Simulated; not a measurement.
System: hcp Lu. Method: PBEsol (PAW).

Numerical settings: plane-wave cutoff 520 eV, 24×24×12 k mesh (along the axes of the cell as run), Fermi–Dirac smearing 0.03 eV (set by the program), scalar-relativistic PAW data made under PBE.

Computed at the level's own relaxed cell.

Hill averages of the elastic tensor: K = 50.4 GPa, G = 35.5 GPa. Volume 27.485 Å³/atom, mean atomic mass 174.967 u.

Work out the density, the sound velocities of a polycrystal and the elastic Debye temperature, and Pugh's ratio at this level.

ρ = 1.66054 × 174.967/27.485 = 10.571 g/cm³. v_l = √[(K + 4G/3)/ρ] = 3.041 km/s and v_t = √(G/ρ) = 1.833 km/s. The mean follows from 3/v_m³ = 1/v_l³ + 2/v_t³: v_m = 2.027 km/s. Θ_D = (ħ/k_B) v_m (6π²/V)^(1/3) = 76.38 K Å s/km × 2.027 × 1.2916 Å⁻¹ = 200 K, counting all atoms of the cell. K/G = 1.42, to be set beside Pugh's rough bound of 1.75 between brittle and ductile metals.
